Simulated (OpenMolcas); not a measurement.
# [CF3]− (SMILES F[C-](F)F), step by step

We compute the energy (UHF/STO-3G), then the energy (CASSCF(2,2)/STO-3G), then a single-point energy (CASPT2(2,2)/STO-3G), then a single-point energy (SC-NEVPT2(2,2)/STO-3G), then a single-point energy (MRCI(2,2)/STO-3G) of [CF3]−. 

Program for the calculation: OpenMolcas 26.06.

3 further runs of the same task are left out: 1 for a known fault of the program, 2 set aside as unsound or not needed.

## 1. The system as given

[CF3]−: 4 atoms, total charge -1, spin state singlet. As SMILES, `F[C-](F)F`. The C2–F4 distance was set to 2.130 Å, away from the relaxed value. At this shape a bond of the SMILES string is far longer than usual.

Bond lengths: F1–C2 1.420 Å, C2–F3 1.420 Å. Angles: F1–C2–F3 100.0°. A long bond or contact: C2–F4 2.130 Å.

## 2. The energy at UHF/STO-3G (run 1)

File step1.input:

```
>>> EXPORT MOLCAS_PRINT=2

&GATEWAY
  BasLib=$CurrDir
  Coord
  4
  angstrom
  F       -1.564815      -0.559526       0.163243
  C       -0.409415      -0.698826      -0.650157
  F        0.327485      -1.632726       0.125043
  F        0.618700       1.096100      -0.144200
  Basis=STO-3G
  Group=NoSym

&SEWARD

&SCF
  UHF
  Charge=-1
  Scramble=0.25
  PrOrbitals=1 1
```

The basis set STO-3G is read from a file made from the Basis Set Exchange's data (not shown).

Launch:

```bash
$ export MOLCAS_MEM=1860
$ pymolcas step1.input > step1.log
```

Standard output:

```text
--- Start Module: gateway ---
[...]
--- Stop Module: gateway /rc=_RC_ALL_IS_WELL_ ---
--- Start Module: seward ---
[...]
      Basis functions           20
--- Stop Module: seward /rc=_RC_ALL_IS_WELL_ ---
--- Start Module: scf ---
[...]
       Convergence after  23 Iterations
[...]
::    Total SCF energy                               -331.2155983739
[...]
      Total spin, S                                     0.5126609355
[...]
      Total electronic charge=   34.000000
      Total            charge=   -1.000000
[...]
      Dipole Moment (debye):
      Origin of the operator (angstrom)=   -0.2416   -0.4234   -0.0734
                   X=  3.3529E-01               Y=  5.4205E-01               Z=  1.3912E+00           Total=  1.5302E+00
      Center of Charge (angstrom)
[...]
--- Stop Module: scf /rc=_RC_ALL_IS_WELL_ ---
[...]
```

Run time: 2 s. Hardware: 1 thread of Arm Neoverse V1, shared host; peak memory 0.37 GiB.

## 3. A single-point energy at CASSCF(2,2)/STO-3G (run 2)

File step2.inp:

```
* CF3 CASSCF
>>> EXPORT MOLCAS_PRINT=2

&GATEWAY
  BasLib=$CurrDir
  Coord
  4
  angstrom
  F       -1.564815      -0.559526       0.163243
  C       -0.409415      -0.698826      -0.650157
  F        0.327485      -1.632726       0.125043
  F        0.618700       1.096100      -0.144200
  Basis=STO-3G
  Group=NoSym

&SEWARD

&RASSCF
  FileOrb=$CurrDir/step1.UnaOrb
  Spin=1
  Nactel=2 0 0
  Inactive=16
  Ras2=2
  OrbListing=Nothing
  OrbAppear=Compact
```

The basis set STO-3G is read from a file made from the Basis Set Exchange's data (not shown).

Launch:

```bash
$ export MOLCAS_MEM=1860
$ pymolcas step2.inp > step2.log
```

Standard output:

```text
--- Start Module: gateway ---
[...]
--- Stop Module: gateway /rc=_RC_ALL_IS_WELL_ ---
--- Start Module: seward ---
[...]
      Basis functions           20
--- Stop Module: seward /rc=_RC_ALL_IS_WELL_ ---
--- Start Module: rasscf ---
[...]
      Number of active orbitals                  2
[...]
      Spin quantum number                      0.0
[...]
      Active orbitals                            2
[...]
      Number of CSFs                             3
[...]
      Number of root(s) required                 1
[...]
      Convergence after 13 iterations
[...]
      printout of CI-coefficients larger than  0.05 for root  1
      energy=    -331.241895
      conf/sym  11     Coeff  Weight
             1  20  -0.92681 0.85897
             3  02   0.37554 0.14103
      Natural orbitals and occupation numbers for root  1
      sym 1:   1.717944   0.282056
      ************************************************************************************************************************
      *                                                    Final results                                                     *
[...]
::    RASSCF root number  1 Total energy:   -331.24189549
[...]
      Total electronic charge=   34.000000
      Total            charge=   -1.000000
[...]
      Dipole Moment (debye):
      Origin of the operator (angstrom)=   -0.2416   -0.4234   -0.0734
                   X=  2.1912E-01               Y=  3.3538E-01               Z=  1.4421E+00           Total=  1.4967E+00
      Center of Charge (angstrom)
[...]
--- Stop Module: rasscf /rc=_RC_ALL_IS_WELL_ ---
[...]
```

It took 1.8 s on 1 thread of Arm Neoverse V1, shared host; peak memory 0.37 GiB.

## 4. The energy at CASPT2(2,2)/STO-3G (run 3)

File step3.input:

```
&gateway
baslib=$CurrDir
coord
4
angstrom
F       -1.564815      -0.559526       0.163243
C       -0.409415      -0.698826      -0.650157
F        0.327485      -1.632726       0.125043
F        0.618700       1.096100      -0.144200
basis=STO-3G
group=NoSym
&seward
&rasscf
fileorb=$CurrDir/step2.RasOrb
spin=1
nactel=2 0 0
inactive=16
ras2=2
orblisting=Nothing
orbappear=Compact
&caspt2
imaginary=0.1
frozen=4
```

The basis set STO-3G is read from a file made from the Basis Set Exchange's data (not shown).

Launch:

```bash
$ export MOLCAS_MEM=1860
$ pymolcas step3.input > step3.log
```

Standard output:

```text
--- Start Module: gateway ---
[...]
--- Stop Module: gateway /rc=_RC_ALL_IS_WELL_ ---
[...]
      Basis functions           20
[...]
--- Start Module: rasscf ---
[...]
      Number of active orbitals                  2
[...]
      Spin quantum number                      0.0
[...]
      Active orbitals                            2
[...]
      Number of CSFs                             3
[...]
      Number of root(s) required                 1
[...]
      Convergence after  4 iterations
[...]
      printout of CI-coefficients larger than  0.05 for root  1
      energy=    -331.241895
      conf/sym  11     Coeff  Weight
             1  20  -0.92681 0.85897
             3  02   0.37554 0.14103
      Natural orbitals and occupation numbers for root  1
      sym 1:   1.717944   0.282056
      ************************************************************************************************************************
      *                                                    Final results                                                     *
[...]
::    RASSCF root number  1 Total energy:   -331.24189549
[...]
      Total electronic charge=   34.000000
      Total            charge=   -1.000000
[...]
      Dipole Moment (debye):
      Origin of the operator (angstrom)=   -0.2416   -0.4234   -0.0734
                   X=  2.1913E-01               Y=  3.3540E-01               Z=  1.4421E+00           Total=  1.4968E+00
      Center of Charge (angstrom)
[...]
--- Stop Module: rasscf /rc=_RC_ALL_IS_WELL_ ---
--- Start Module: caspt2 ---
[...]
 ###    WARNING: User changed nr of frozen orbitals.                         ###
 ###############################################################################
[...]
      E2 (Variational):          -0.0619990995
      Total energy:            -331.3038945896
[...]
      Reference weight:           0.97171
[...]
::    CASPT2 Root  1     Total energy:   -331.30389459
[...]
--- Stop Module: caspt2 /rc=_RC_ALL_IS_WELL_ ---
[...]
```

It took 1.7 s on 1 thread of Arm Neoverse V1, shared host; peak memory 0.37 GiB.

## 5. A single-point energy at SC-NEVPT2(2,2)/STO-3G (run 4)

File step4.inp:

```
&GATEWAY
BasLib
$CurrDir
Coord
4
angstrom
F       -1.564815      -0.559526       0.163243
C       -0.409415      -0.698826      -0.650157
F        0.327485      -1.632726       0.125043
F        0.618700       1.096100      -0.144200
Basis
STO-3G
Group
NoSym
&SEWARD
&RASSCF
FileOrb
$CurrDir/step2.RasOrb
Spin
1
Nactel
2 0 0
Inactive
16
Ras2
2
OrbListing
Nothing
OrbAppear
Compact
&CASPT2
SC-NEVPT2
Frozen
4
```

The basis set STO-3G is read from a file made from the Basis Set Exchange's data (not shown).

Launch:

```bash
$ export MOLCAS_MEM=1860
$ pymolcas step4.inp > step4.log
```

Standard output:

```text
--- Start Module: gateway ---
[...]
--- Stop Module: gateway /rc=_RC_ALL_IS_WELL_ ---
[...]
      Basis functions           20
[...]
--- Start Module: rasscf ---
[...]
      Number of active orbitals                  2
[...]
      Spin quantum number                      0.0
[...]
      Active orbitals                            2
[...]
      Number of CSFs                             3
[...]
      Number of root(s) required                 1
[...]
      Convergence after  4 iterations
[...]
      printout of CI-coefficients larger than  0.05 for root  1
      energy=    -331.241895
      conf/sym  11     Coeff  Weight
             1  20  -0.92681 0.85897
             3  02   0.37554 0.14103
      Natural orbitals and occupation numbers for root  1
      sym 1:   1.717944   0.282056
      ************************************************************************************************************************
      *                                                    Final results                                                     *
[...]
::    RASSCF root number  1 Total energy:   -331.24189549
[...]
      Total electronic charge=   34.000000
      Total            charge=   -1.000000
[...]
      Dipole Moment (debye):
      Origin of the operator (angstrom)=   -0.2416   -0.4234   -0.0734
                   X=  2.1913E-01               Y=  3.3540E-01               Z=  1.4421E+00           Total=  1.4968E+00
      Center of Charge (angstrom)
[...]
--- Stop Module: rasscf /rc=_RC_ALL_IS_WELL_ ---
--- Start Module: caspt2 ---
[...]
 ###    WARNING: User changed nr of frozen orbitals.                         ###
 ###############################################################################
[...]
      E2 (Variational):          -0.0604179067
[...]
      E2 (Variational):          -0.0603395415
      Total energy:            -331.3022350316
[...]
      Reference weight:           0.97339
[...]
::    SC-NEVPT2 Root  1     Total energy:   -331.30223503
[...]
--- Stop Module: caspt2 /rc=_RC_ALL_IS_WELL_ ---
[...]
```

It took 1.7 s on 1 thread of Arm Neoverse V1, shared host; peak memory 0.37 GiB.

## 6. The energy at MRCI(2,2)/STO-3G (run 5)

File step5.input:

```
* CF3 MRCI

&GATEWAY
 BASLIB = $CurrDir
 COORD
 4
 angstrom
 F       -1.564815      -0.559526       0.163243
 C       -0.409415      -0.698826      -0.650157
 F        0.327485      -1.632726       0.125043
 F        0.618700       1.096100      -0.144200
 BASIS = STO-3G
 GROUP = NoSym

&SEWARD

&RASSCF
 FILEORB = $CurrDir/step2.RasOrb
 SPIN = 1
 NACTEL = 2 0 0
 INACTIVE = 16
 RAS2 = 2
 ORBLISTING = Nothing
 ORBAPPEAR = Compact

&MOTRA
 LUMORB
 FROZEN = 4

&GUGA
 ELECTRONS = 26
 SPIN = 1
 INACTIVE = 12
 ACTIVE = 2
 CIALL = 1

&MRCI
 SDCI
```

The basis set STO-3G is read from a file made from the Basis Set Exchange's data (not shown).

Launch:

```bash
$ export MOLCAS_MEM=1860
$ pymolcas step5.input > step5.log
```

Standard output:

```text
--- Start Module: gateway ---
[...]
--- Stop Module: gateway /rc=_RC_ALL_IS_WELL_ ---
[...]
      Basis functions           20
[...]
      Number of active orbitals                  2
[...]
      Spin quantum number                      0.0
[...]
      Active orbitals                            2
[...]
      Number of CSFs                             3
[...]
      Number of root(s) required                 1
[...]
      Convergence after  4 iterations
[...]
      printout of CI-coefficients larger than  0.05 for root  1
      energy=    -331.241895
      conf/sym  11     Coeff  Weight
             1  20  -0.92681 0.85897
             3  02   0.37554 0.14103
      Natural orbitals and occupation numbers for root  1
      sym 1:   1.717944   0.282056
      ************************************************************************************************************************
      *                                                    Final results                                                     *
[...]
::    RASSCF root number  1 Total energy:   -331.24189549
[...]
      Dipole Moment (debye):
      Origin of the operator (angstrom)=   -0.2416   -0.4234   -0.0734
                   X=  2.1913E-01               Y=  3.3540E-01               Z=  1.4421E+00           Total=  1.4968E+00
      Center of Charge (angstrom)
[...]
      *** WARNING: Default frozen orbitals is overwritten by user input.
      *** Default values:   4
[...]
--- Start Module: guga ---
[...]
--- Stop Module: guga /rc=_RC_ALL_IS_WELL_ ---
--- Start Module: mrci ---
[...]
       (But an ACPF correction will be computed)
       USE THE DEFAULT ACPF G-VALUE GFAC=   7.6923076923076927E-002
[...]
                      CI ENERGY:  -331.31987285
[...]
                ACPF CORRECTION:    -0.00383152
[...]
      Total electronic charge=   34.000000
      Total            charge=   -1.000000
[...]
     ACPF CORRECTION:     -0.00383152
[...]
  CI State   1     Total energy:   -331.31987285     QDav:     -0.00416788     QACPF:     -0.00383152
[...]
--- Stop Module: mrci /rc=_RC_ALL_IS_WELL_ ---
[...]
```

It took 2.3 s on 1 thread of Arm Neoverse V1, shared host; peak memory 0.37 GiB.

## 7. Results

| quantity | value |
| --- | --- |
| run 1, UHF/STO-3G: total energy | -331.21560 Eh |
| run 1, UHF/STO-3G: HOMO energy | 3.44 eV |
| run 1, UHF/STO-3G: LUMO energy | 17.42 eV |
| run 1, UHF/STO-3G: HOMO–LUMO gap (to an unbound level, set by the basis) | 13.97 eV |
| run 1, UHF/STO-3G: ⟨S²⟩ | 0.775 |
| run 2, CASSCF(2,2)/STO-3G: total energy | -331.24190 Eh |
| run 3, CASPT2(2,2)/STO-3G: total energy | -331.30389 Eh |
| run 4, SC-NEVPT2(2,2)/STO-3G: total energy | -331.30224 Eh |
| run 5, MRCI(2,2)/STO-3G: total energy | -331.31987 Eh |

⟨S²⟩ (run 1, UHF/STO-3G) is 0.78 where a pure singlet has 0.00: the reference is spin-contaminated. The HOMO (run 1, UHF/STO-3G) lies at positive energy, 3.44 eV: the electron is unbound at this level or held by a compact basis; values depend on the basis. Mulliken charges (run 4, SC-NEVPT2(2,2)/STO-3G) of the CASSCF density run from -0.32 on F1 to -0.18 on C2; they depend strongly on the basis.
